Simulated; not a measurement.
One group Y is varied and pulled off as a radical: nanodot Si35H35(Y), monohydride site nearest the centre. All species are isolated molecules in the gas phase. Each species was relaxed from one start; no search for lower structures was made at this level. Quantity: electronic energy of homolysis of the Si–C bond to Y (relaxed doublet parts, no counterpoise, zero-point or spin–orbit term). Level 1: PBE-D3(BJ)/def2-SVP. Level 2: PBE0-D3(BJ)/def2-SVP // PBE-D3(BJ)/def2-SVP. In def2-SVP the basis set superposition error makes bonds too strong.

```
case                                                                                              level 1 (kcal/mol)  level 2 (kcal/mol)
------------------------------------------------------------------------------------------------  ------------------  ------------------
allyl: nanodot Si35H35(allyl), monohydride site nearest the centre                                              64.2                65.2
tert-butyl: nanodot Si35H35(tert-butyl), monohydride site nearest the centre                                    69.8            withheld
cyclopentyl: nanodot Si35H35(cyclopentyl), monohydride site nearest the centre                                  73.7                75.0
ethyl: nanodot Si35H35(ethyl), monohydride site nearest the centre                                              77.3                77.9
trifluoromethyl: nanodot Si35H35(trifluoromethyl), monohydride site nearest the centre                          77.7                77.6
n-butyl: nanodot Si35H35(n-butyl), monohydride site nearest the centre                                          78.8                79.6
methyl: nanodot Si35H35(methyl), monohydride site nearest the centre                                            81.8                81.9
2,2,2-trifluoroethyl: nanodot Si35H35(2,2,2-trifluoroethyl), monohydride site nearest the centre                83.0                83.4
```

**Question.** Fit level 2 = a + b·x to the 7 complete rows by least squares, with x = level 1 in kcal/mol. Give a, b and the rms residual, and predict the withheld value.

**Answer.** Means of the 7 rows: x̄ = 76.643, ȳ = 77.229 kcal/mol. Σ(x − x̄)² = 236.7 and Σ(x − x̄)(y − ȳ) = 225.5, so b = 0.953 and a = ȳ − b·x̄ = 4.19 kcal/mol. The rms residual is 0.37 kcal/mol. At x = 69.8 the line gives 70.7 kcal/mol. The run for tert-butyl: nanodot Si35H35(tert-butyl), monohydride site nearest the centre gave 71.3 kcal/mol, so the line is off by 0.6 kcal/mol, within twice the rms residual.

Codes: unnamed code.
